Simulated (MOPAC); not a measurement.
**CH5SSi (SMILES C[SiH2][S]) at PM6**

What is the vertical ionisation energy of CH5SSi at PM6? 

The calculation is run with MOPAC 23.2.5.

15 further runs of the same task are left out: 1 that didn't finish, 14 set aside as unsound or not needed.

## Step 1: The molecule

CH5SSi: 8 atoms, total charge 0, spin state doublet. SMILES: `C[SiH2][S]`. Geometry: optimised at PM6.

Bond lengths: C1–Si2 1.845 Å, Si2–S3 2.139 Å, C1–H4 1.105 Å, C1–H5 1.103 Å, C1–H6 1.103 Å, Si2–H7 1.474 Å, Si2–H8 1.474 Å. Some angles: C1–Si2–S3 115.2°, C1–Si2–H7 110.6°, C1–Si2–H8 110.6°, S3–Si2–H7 104.4°, S3–Si2–H8 104.6°, Si2–C1–H4 110.4°, Si2–C1–H5 113.0°, Si2–C1–H6 113.0°, H7–Si2–H8 111.2°, H4–C1–H5 106.9°.

## Step 2: Vibrational wavenumbers at PM6

mol.mop

```
PM6 FORCE DOUBLET UHF THERMO THREADS=1 AUX(PRECISION=6)
frequencies of CH5SSi
C[SiH2][S]
C -0.596363 1 0.787115 1 -0.210952 1
Si 0.438809 1 -0.712673 1 0.076213 1
S 1.901081 1 -0.527954 1 1.625742 1
H -1.317954 1 0.605563 1 -1.028423 1
H -0.003330 1 1.671220 1 -0.497824 1
H -1.183361 1 1.081662 1 0.674603 1
H 1.221586 1 -1.041485 1 -1.128905 1
H -0.401050 1 -1.850015 1 0.493173 1
```

Run with:

```
$ mopac mol.mop
```

mol.out:

```text
MOPAC v23.2.5
PM6 CALCULATION RESULTS
[...]
           Empirical Formula: C H5 Si S  =     8 atoms
      MOLECULAR POINT GROUP   :   Cs
[...]
 DIPOLE           X         Y         Z       TOTAL
 POINT-CHG.    -0.799    -2.935    -0.002     3.042
 HYBRID        -0.761     1.433     0.002     1.622
 SUM           -1.560    -1.502     0.001     2.165
          GRADIENT NORM =   0.05876
[...]
          ZERO POINT ENERGY      30.657 KCAL/MOL
[...]
 FREQUENCY           105.50         C 1 -- H 4         +34.0% (493.9%)      0.0%
[...]
 FREQUENCY           169.76         C 1 -- Si2         +26.9% (310.7%)      1.3%
[...]
 FREQUENCY          2121.85         Si2 -- H 7         +49.8% ( 71.0%)     98.4%
[...]
 FREQUENCY          2670.62         C 1 -- H 4         +73.1% ( 87.9%)     99.6%
[...]
 FREQUENCY          2677.77         C 1 -- H 5         +49.2% ( 72.2%)     97.4%
[...]
 FREQUENCY          2756.07         C 1 -- H 5         +37.6% ( 59.2%)     96.7%
[...]
   TEMP. (K)   PARTITION FUNCTION   H.O.F.    ENTHALPY  HEAT CAPACITY ENTROPY
                                   KCAL/MOL   CAL/MOLE    CAL/K/MOL  CAL/K/MOL
 298.00  VIB.     0.7918D+01                  1680.4307    12.0843     9.7507
         ROT.     0.6049D+05                   888.2803     2.9808    24.8605
         INT.     0.4789D+06                  2568.7110    15.0651    34.6112
         TRA.     0.6557D+27                  1480.4672     4.9680    38.9443
         TOT.                        6.456    4049.1781    20.0331    73.5554
 200.00  VIB.     0.3208D+01                   701.7278     7.8028     5.8251
         ROT.     0.3326D+05                   596.1613     2.9808    23.6718
[...]
           FORCE CONSTANT IN CARTESIAN COORDINATES (Millidynes/A)
    ATOM   CHEMICAL       X               Y               Z
   NUMBER   SYMBOL  FORCE CONSTANT  FORCE CONSTANT  FORCE CONSTANT
      1       C        5.855211        5.563553        5.598761
      2      Si        5.404701        3.845552        4.159428
      3       S        0.558681        1.857344        0.054201
      4       H        0.903615        3.560350        0.477915
      5       H        1.036033        1.228809        2.759186
      6       H        1.036005        1.228955        2.759067
      7       H        0.566153        0.696026        1.817043
      8       H        0.566168        0.695927        1.817126
[...]
 * JOB ENDED NORMALLY *
[...]
```

It took 0.67 s on 1 thread of AMD EPYC 7R13 (Zen 3), shared host.

## Step 3: The singlet cation: the energy at PM6

mol.mop

```
PM6 DISP CHARGE=1 1SCF AUX(PRECISION=6) T=10M THREADS=1
CH5SSi

C     -0.596363 +1     0.787115 +1    -0.210952 +1
Si     0.438809 +1    -0.712673 +1     0.076213 +1
S      1.901081 +1    -0.527954 +1     1.625742 +1
H     -1.317954 +1     0.605563 +1    -1.028423 +1
H     -0.003330 +1     1.671220 +1    -0.497824 +1
H     -1.183361 +1     1.081662 +1     0.674603 +1
H      1.221586 +1    -1.041485 +1    -1.128905 +1
H     -0.401050 +1    -1.850015 +1     0.493173 +1
```

Run with:

```
$ mopac mol.mop
```

mol.out:

```text
MOPAC v23.2.5
PM6 CALCULATION RESULTS
[...]
           Empirical Formula: C H5 Si S  =     8 atoms
      MOLECULAR POINT GROUP   :   Cs
[...]
     SCF FIELD WAS ACHIEVED
[...]
                              SUM =        232.72893 KCAL/MOL = FINAL HEAT OF FORMATION
          TOTAL ENERGY            =       -427.80246 EV
          ELECTRONIC ENERGY       =      -1180.22966 EV
          CORE-CORE REPULSION     =        752.42720 EV
          COSMO AREA              =        116.86 SQUARE ANGSTROMS
          COSMO VOLUME            =        106.72 CUBIC ANGSTROMS
          IONIZATION POTENTIAL    =         15.074554 EV
          HOMO LUMO ENERGIES (EV) =        -15.075 -9.392
          NO. OF FILLED LEVELS    =          9
          MOLECULAR WEIGHT        =         77.1960         POINT GROUP:  Cs
[...]
                             CARTESIAN COORDINATES
   1    C       -0.596363000     0.787115000    -0.210952000
   2   Si        0.438809000    -0.712673000     0.076213000
   3    S        1.901081000    -0.527954000     1.625742000
   4    H       -1.317954000     0.605563000    -1.028423000
   5    H       -0.003330000     1.671220000    -0.497824000
   6    H       -1.183361000     1.081662000     0.674603000
   7    H        1.221586000    -1.041485000    -1.128905000
   8    H       -0.401050000    -1.850015000     0.493173000
           Empirical Formula: C H5 Si S  =     8 atoms
      MOLECULAR POINT GROUP   :   Cs
[...]
              NET ATOMIC CHARGES AND DIPOLE CONTRIBUTIONS
  ATOM NO.   TYPE          CHARGE      No. of ELECS.   s-Pop       p-Pop       d-Pop
    1          C          -0.854207        4.8542     1.09172     3.76249
    2         Si           0.707380        3.2926     1.14798     1.55779     0.58684
    3          S           0.374650        5.6254     1.93814     3.54566     0.14155
    4          H           0.238779        0.7612     0.76122
    5          H           0.223632        0.7764     0.77637
    6          H           0.223734        0.7763     0.77627
    7          H           0.043305        0.9567     0.95669
    8          H           0.042728        0.9573     0.95727
 DIPOLE           X         Y         Z       TOTAL
 POINT-CHG.     0.736    -1.864    -0.198     2.014
 HYBRID         0.586     1.249     1.207     1.833
 SUM            1.322    -0.615     1.008     1.773
[...]
 * JOB ENDED NORMALLY *
[...]
```

Run time: 0.07 s. Hardware: 1 thread of AMD EPYC 7R13 (Zen 3), shared host.

## Step 4: Results

At PM6:

| quantity | value |
| --- | --- |
| run 2, PM6: heat of formation | 6.5 kcal/mol |
| run 2, PM6: lowest harmonic wavenumber | 106 cm⁻¹ |
| run 2, PM6: highest harmonic wavenumber | 2756 cm⁻¹ |
| run 2, PM6: zero-point energy | 128.3 kJ/mol |
| singlet cation: total energy | -15.72145 Eh |
| singlet cation: HOMO energy | -15.07 eV |
| singlet cation: LUMO energy | -9.39 eV |
| singlet cation: HOMO–LUMO gap | 5.68 eV |
| singlet cation: heat of formation | 232.7 kcal/mol |
| vertical ionisation energy (to the singlet cation) | 9.812 eV |

The vertical ionisation energy comes to 9.81 eV (226 kcal/mol). Only the singlet of the ionised species was computed; a triplet could lie lower. All 18 modes (run 2, PM6) are real, so the shape is a minimum at this level.
